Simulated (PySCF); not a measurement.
Consider `CSCCS` (C3H8S2). Coordinates in Å; atoms count from 1 in this order:
```
C     2.1543    0.2113   -0.4175
S     0.9303   -0.8699   -1.1871
C    -0.3965   -0.7990    0.0463
C    -1.1546    0.5167    0.0537
S    -2.4615    0.5891    1.3180
H     2.4140   -0.1402    0.5927
H     3.0551    0.1641   -1.0450
H     1.8225    1.2591   -0.3706
H    -1.0732   -1.6277   -0.2164
H     0.0083   -1.0213    1.0469
H    -0.4844    1.3516    0.3095
H    -1.5694    0.7331   -0.9418
H    -3.2513   -0.3648    0.7793
```

Computed at B3LYP-D3(BJ)/def2-TZVP // PBE0-D3(BJ)/def2-SVP with PySCF (density fitting, grid level 2). Thermal corrections: GFN2-xTB frequencies, unscaled, ideal gas at 298.15 K and 1 bar, quasi-RRHO entropy. These were taken at the GFN2-xTB minima.

Q: Rank these bonds by dissociation enthalpy, weakest first.
A. S2–C3
B. S5–H
C. C4–H

A: A (284 kJ/mol), B (359 kJ/mol), C (375 kJ/mol).

Not ranked, since the method can't order them against a listed neighbour: C1–S2 (292 kJ/mol), C4–S5 (293 kJ/mol), C3–C4 (295 kJ/mol), C3–H (370 kJ/mol), C1–H (382 kJ/mol).

Q: For C4–H, what are ΔE (electronic) and ΔG(298 K) of the homolysis?

A: ΔE = 404 and ΔG = 341 kJ/mol, beside ΔH = 375 kJ/mol. The radicals are `CSC[CH]S` and H•.

Known limits: the order of S2–C3 and C1–S2, of C1–S2 and C4–S5, of C4–S5 and C3–C4, of C3–H and C4–H and of more pairs is undecided: the gaps lie inside the method's error (some 10 kJ/mol, one structure a species); in free energy S5–H and C3–H (by 7.2 kJ/mol) differ by less than the method's error (some 10 kJ/mol), so that order is undecided.

Time and hardware: the PySCF run behind this (13 atoms in its input) needed 17 min of wall time on one thread of Intel Xeon at 2.5 GHz, with a peak memory of 0.59 GiB. The host was shared, so the time is rough.
